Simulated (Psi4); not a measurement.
**PF3 (SMILES FP(F)F): TPSS/cc-pVTZ (sweep point 6)**

What is the vertical ionisation energy of PF3 at TPSS/cc-pVTZ (sweep point 6)? 

The results are computed with Psi4 1.11.

## (1) The molecule

The species is PF3 (4 atoms), meant as a singlet with charge 0. As SMILES, `FP(F)F`. The coordinates come from a GFN2-xTB relaxation.

Bond lengths: P1–F2 1.597 Å, P1–F3 1.598 Å, P1–F4 1.598 Å. Angles: F2–P1–F3 94.0°, F2–P1–F4 93.9°, F3–P1–F4 94.0°.

## (2) The energy at TPSS/cc-pVTZ (sweep point 6)

Input file job.in:

```
memory 1600 mb

molecule system {
  P     -0.00874943     0.00961871     1.21375219
  F      2.55039328    -0.05586030    -0.38389786
  F     -1.22546849     2.23034926    -0.43121660
  F     -1.31619425    -2.18410766    -0.39863773
  units au
  symmetry c1
}

set reference rks
set puream true
set scf_type pk
set dft_radial_points 99
set dft_spherical_points 590

energy_value, wavefunction = energy("tpss/cc-pVTZ", return_wfn=True)
```

On the command line:

```
$ psi4 -i job.in -o job.out -n 1
```

job.out:

```text
[...]
  Running in c1 symmetry.
[...]
  Nuclear repulsion =  189.190298270883147
[...]
  Multiplicity = 1
[...]
  Nalpha       = 21
  Nbeta        = 21
[...]
    Number of basis functions: 124
[...]
   @RKS iter   1:  -641.04951916394918   -1.85576e-01   5.09946e-03 DIIS/ADIIS
[...]
   @RKS iter   8:  -641.15537971764638   -4.84275e-08   2.79361e-07 DIIS
[...]
    Orbital Energies [Eh]
    ---------------------
    Doubly Occupied:
       1A    -76.773709     2A    -24.439098     3A    -24.438833
       4A    -24.438699     5A     -6.510917     6A     -4.691803
       7A     -4.691800     8A     -4.683877     9A     -1.192076
      10A     -1.140650    11A     -1.140280    12A     -0.612627
      13A     -0.497642    14A     -0.497499    15A     -0.466484
      16A     -0.424746    17A     -0.424642    18A     -0.382889
      19A     -0.382695    20A     -0.371097    21A     -0.303595
[...]
  @RKS Final Energy:  -641.15537971764638
   => Energetics <=
    Nuclear Repulsion Energy =            189.1902982708831473
    One-Electron Energy =               -1266.3453116442208284
    Two-Electron Energy =                 490.7508399115272937
    DFT Exchange-Correlation Energy =     -54.7512062558359389
    Empirical Dispersion Energy =           0.0000000000000000
    VV10 Nonlocal Energy =                  0.0000000000000000
    Total Energy =                       -641.1553797176463831
[...]
 Multipole Moments:
 ------------------------------------------------------------------------------------
     Multipole            Electronic (a.u.)      Nuclear  (a.u.)        Total (a.u.)
 ------------------------------------------------------------------------------------
 L = 1.  Multiply by 2.5417464519 to convert [e a0] to [Debye]
 Dipole X            :          0.0007261           -0.0024701           -0.0017440
 Dipole Y            :          0.0021305            0.0027170            0.0048475
 Dipole Z            :          0.1910656            0.3428508            0.5339165
 Magnitude           :                                                    0.5339413
[...]
```

Run time: 28 s. Hardware: 1 thread of AMD EPYC 9R14 (Zen 4), shared host; peak memory 0.96 GiB.

## (3) The doublet cation

Input file calc.dat:

```
memory 1600 mb

molecule m {
  1 2
  P     -0.00874943     0.00961871     1.21375219
  F      2.55039328    -0.05586030    -0.38389786
  F     -1.22546849     2.23034926    -0.43121660
  F     -1.31619425    -2.18410766    -0.39863773
  units bohr
  symmetry c1
}

set {
  reference uks
  puream true
  scf_type pk
  dft_radial_points 99
  dft_spherical_points 590
  maxiter 150
}

e, wfn = energy('tpss/cc-pVTZ', return_wfn=True)
print_variables()
```

On the command line:

```
$ psi4 -n 1 calc.dat calc.out
```

calc.out:

```text
[...]
  Running in c1 symmetry.
[...]
  Nuclear repulsion =  189.190298270883147
[...]
  Multiplicity = 2
[...]
  Nalpha       = 21
  Nbeta        = 20
[...]
    Number of basis functions: 124
[...]
   @UKS iter   1:  -640.60217450668870    2.61769e-01   4.57259e-03 DIIS/ADIIS
[...]
   @UKS iter  11:  -640.71033841294150   -6.56325e-09   1.05029e-07 DIIS
[...]
   @S^2 Observed:                7.530591129E-01
[...]
    Orbital Energies [Eh]
    ---------------------
    Alpha Occupied:
       1A    -77.148017     2A    -24.752315     3A    -24.752155
       4A    -24.752047     5A     -6.877299     6A     -5.057074
       7A     -5.057072     8A     -5.057034     9A     -1.492582
      10A     -1.439907    11A     -1.439597    12A     -0.924026
      13A     -0.795662    14A     -0.795546    15A     -0.770128
      16A     -0.715454    17A     -0.715337    18A     -0.671443
      19A     -0.671302    20A     -0.658236    21A     -0.650995
    Alpha Virtual:
      22A     -0.368234    23A     -0.368090    24A     -0.201164
      25A     -0.048373    26A     -0.014472    27A     -0.007402
[...]
  @UKS Final Energy:  -640.71033841294150
   => Energetics <=
    Nuclear Repulsion Energy =            189.1902982708831473
    One-Electron Energy =               -1253.1733956004811716
    Two-Electron Energy =                 477.6090280195993500
    DFT Exchange-Correlation Energy =     -54.3362691029428291
    Empirical Dispersion Energy =           0.0000000000000000
    VV10 Nonlocal Energy =                  0.0000000000000000
    Total Energy =                       -640.7103384129414962
[...]
 Multipole Moments:
 ------------------------------------------------------------------------------------
     Multipole            Electronic (a.u.)      Nuclear  (a.u.)        Total (a.u.)
 ------------------------------------------------------------------------------------
 L = 1.  Multiply by 2.5417464519 to convert [e a0] to [Debye]
 Dipole X            :         -0.0061974           -0.0024701           -0.0086676
 Dipole Y            :          0.0082223            0.0027170            0.0109393
 Dipole Z            :          0.9939323            0.3428508            1.3367831
 Magnitude           :                                                    1.3368559
[...]
```

Wall time 52 s (1 thread of AMD EPYC 9R14 (Zen 4), shared host); peak memory 0.97 GiB.

## (4) Outcome

Level: TPSS/cc-pVTZ (sweep point 6).

| quantity | value |
| --- | --- |
| singlet PF3: total energy | -641.15538 Eh |
| singlet PF3: dipole moment | 1.36 D |
| singlet PF3: HOMO energy | -8.26 eV |
| singlet PF3: LUMO energy | -1.38 eV |
| singlet PF3: HOMO–LUMO gap | 6.88 eV |
| doublet cation: total energy | -640.71034 Eh |
| doublet cation: HOMO energy (highest over α and β) | -17.71 eV |
| doublet cation: LUMO energy (lowest over α and β) | -15.85 eV |
| doublet cation: ⟨S²⟩ | 0.753 |
| vertical ionisation energy (to the doublet cation) | 12.110 eV |

What this shows: Removing an electron at fixed nuclei costs 12.11 eV (1168 kJ/mol). −ε(HOMO) before ionisation, 8.26 eV, is 3.85 eV below this ionisation energy.
